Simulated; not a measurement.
`FC1(Cl)CO1` + CH₃SH → `CSC1(F)CO1` + HCl  (substitution at a C–Cl bond)

Gas-phase electronic energies from the program, PBE0-D4/def2-TZVP geometries. CCSD(T)/CBS adds triple-zeta CCSD(T) − MP2 to the extrapolated MP2 energy (def2 sets, frozen cores). This one scheme is used for every species. Functionals use def2-TZVPP. HSE06 is defined as in plane-wave codes. One conformer a species, not always the lowest.

```
          level  ΔE (kJ/mol)
        PBE0-D4        -26.6
   CAM-B3LYP-D4        -26.9
          HSE06        -22.9
    HF/def2-SVP        -19.8
  HF/def2-TZVPP        -19.5
CCSD/def2-TZVPP        -27.2
 MP2/def2-QZVPP        -32.1
 CCSD/CBS(def2)        -29.4
```

Question: What does CCSD(T)/CBS give? (Best estimate.)

Answer: The calculation gave: -30.5 kJ/mol. The listed levels differ from it by 3.9, 3.6, 7.6, 10.7, 11.0, 3.3, -1.6, 1.1 kJ/mol.

Question: What do rigid-rotor, harmonic-oscillator terms from PBE0-D4/def2-TZVP frequencies (298.15 K, 1 bar) make of the CCSD(T)/CBS value? (Estimate.)

Answer: The calculation gave: ΔZPE = -3.4 kJ/mol, ΔH = -31.2 kJ/mol, ΔS = -19 J/(mol·K), ΔG = -25.7 kJ/mol.

Largest T1 diagnostic among the species: 0.012.

The D4 term adds −6.1 kJ/mol with B3LYP and −3.5 kJ/mol with PBE0; it sums over pairs of atoms, weighted by their polarisabilities, and B3LYP, whose exchange is more repulsive, gets the larger term. At CCSD(T), def2-SVP lies +4.4 kJ/mol from the extrapolated value and def2-TZVPP +2.2 kJ/mol. Leaving LDA and LC-ωPBE aside and taking each functional with its dispersion term where it has one, the values, not all of them listed here, spread over 2.8 kJ/mol, from revPBE-D4 to B2PLYP. LDA lies −5.4 kJ/mol from PBE without D4.

B3LYP here is the variant with VWN-RPA as its local correlation; programs differ in this.

CCSD(T)/CBS has its own doubt, a few kJ/mol and more with outer-core shells, so smaller differences from it don't rank the levels.

Wall-clock times of runs on species here (2 to 11 atoms): revPBE-D4/def2-TZVPP single point (4 runs), 0.2 to 2.4 s each; PBE0-D4/def2-TZVPP single point (4 runs), 0.2 to 3.8 s each; CAM-B3LYP-D4/def2-TZVPP single point (4 runs), 0.25 to 4.3 s each; CCSD(T)/def2-QZVPP single point (2 runs), 0.95 to 14 s each; MP2/def2-QZVPP single point (2 runs), 19 to 31 s each; PBE0-D4/def2-TZVP vibrational analysis (4 runs), 1.5 s to 3.5 min each. They ran on 2 to 4 threads of various Arm Neoverse and Intel Xeon processors (where recorded). Some hosts were shared with other jobs. The program was a development build.
